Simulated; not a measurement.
Input (r2SCANh/def2-TZVPD):

Input:
```yaml
crystal:
  periodic: [false, false, false]
  atoms:
    - {symbol: O, position_ang: [1.15064415, 0.27323898, 0.38198658]}
    - {symbol: C, position_ang: [0.02389777, 0.31049500, -0.18794480]}
    - {symbol: H, position_ang: [-0.18242979, 1.19605197, -0.85698703]}
    - {symbol: C, position_ang: [-1.03824297, -0.56806862, -0.13806164]}
    - {symbol: H, position_ang: [-0.99655321, -1.47240569, 0.46326975]}
    - {symbol: H, position_ang: [-1.94009899, -0.36411639, -0.70613676]}
basis:
  gaussian:
    orbitals: def2-TZVPD
hamiltonian:
  xc: {name: r2SCANh}
total_charge: -1
output: {forces: true}
```

Output:

```
Functional definition: r2SCANh
integrals: 0.04 GiB planned
685 factors; their error is unknown
mean field: 0.47 GiB planned
mean field evaluation 1: about -4166.0549 eV, gradient 3.4e1 eV
mean field evaluation 2: about -4162.2747 eV, gradient 4.8e1 eV
mean field evaluation 4: about -4168.7961 eV, gradient 4.0e0 eV
mean field evaluation 8: about -4168.8161 eV, gradient 4.2e-1 eV
mean field evaluation 16: about -4168.8164 eV, gradient 7.4e-5 eV
mean field -4168.81637222 eV, -153.2011759539 hartree, gradient 7.4e-5 eV, S^2 0.000000; 0 other end points of the search recorded, 0 dependent functions left out
the calculation of the forces begins
reference -4168.81638507 eV, -153.2011764259 hartree; 12, 12 occupied and 129, 129 virtual orbitals, 685 factors
Total energy: -4168.81638507 eV, -153.2011764259 hartree
Atom 0 at     1.150644     0.273239     0.381987 Å, force    -0.104309    -0.027260    -0.033028 eV/Å
Atom 1 at     0.023898     0.310495    -0.187945 Å, force    -0.061043    -0.006578    -0.025353 eV/Å
Atom 2 at    -0.182430     1.196052    -0.856987 Å, force     0.020772    -0.018164     0.021738 eV/Å
Atom 3 at    -1.038243    -0.568069    -0.138062 Å, force     0.104602     0.029992     0.031414 eV/Å
Atom 4 at    -0.996553    -1.472406     0.463270 Å, force     0.008627    -0.004346     0.006973 eV/Å
Atom 5 at    -1.940099    -0.364116    -0.706137 Å, force     0.031352     0.026356    -0.001744 eV/Å
Dipole moment:    -0.257515     0.029731    -0.143890 e Å
```
